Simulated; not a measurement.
`[F][AlH]` radical. Charge 0, multiplicity 2.

Question: List the harmonic frequencies (cm⁻¹, unscaled) at PBE0-D4/def2-TZVP. (Estimate.)

Answer: the program gave: 571, 816, 1792.

Question: Is this a minimum?

Answer: Yes, all 3 modes are real.

Question: Give the ideal-gas thermochemistry at 298.15 K and 1 bar (rigid rotor, harmonic oscillator; point group Cs, symmetry number 1).

Answer: Zero-point energy 19.0 kJ/mol; H(298) − E = 29.6 kJ/mol; entropy 246.1 J/(mol·K), of which translation 156.9, rotation 80.5, vibration 2.9, electronic 5.8; G(298) − E = -43.8 kJ/mol.

Question: And at 400, 500, 600, 800 and 1000 K?

Answer: 
| T (K) | H − E (kJ/mol) | S (J/mol/K) | G − E (kJ/mol) |
| --- | --- | --- | --- |
| 400 | 33.9 | 258.5 | -69.5 |
| 500 | 38.4 | 268.6 | -95.9 |
| 600 | 43.2 | 277.3 | -123.2 |
| 800 | 53.2 | 291.7 | -180.1 |
| 1000 | 63.8 | 303.4 | -239.7 |

Wall times of runs on this molecule (3 atoms): PBE0-D4/def2-TZVP relaxation, 2.5 s; PBE0-D4/def2-TZVP vibrational analysis, 4.2 s. They ran on 2 threads (processor not recorded). The program was a development build.
